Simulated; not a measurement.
Results of BLYP (plane waves, PAW) for chalcopyrite AgGaSe2.

Settings: plane-wave cutoff 520 eV, 8×8×8 k mesh, Fermi–Dirac smearing 0.01 eV, no spin polarisation, scalar-relativistic PAW data made under PBE.

The volume scan:

| V (Å³/atom) | E − E_lowest (meV/atom) |
|---|---|
| 26.396 | 6.25 |
| 26.946 | 1.52 |
| 27.496 | 0.00 |
| 28.046 | 1.33 |
| 28.596 | 5.19 |

Problem. Fit the third-order Birch–Murnaghan equation and give B0 and B′.

Solution. V0 = 27.504 Å³/atom, B0 = 41.4 GPa, B′ = 4.9 (fit to the energies at full precision).

Shape and atoms are relaxed at each volume.

Note: the cell is over a tenth larger than the published one: the level's own overestimate first of all, though another phase or state, or a fault of the published cell, is possible; the bulk modulus comes from volumes at which shape and atoms were relaxed.

Computed values are for the static lattice.

Computing time: around 60 core-minutes (rough).

The program is a first-principles code.
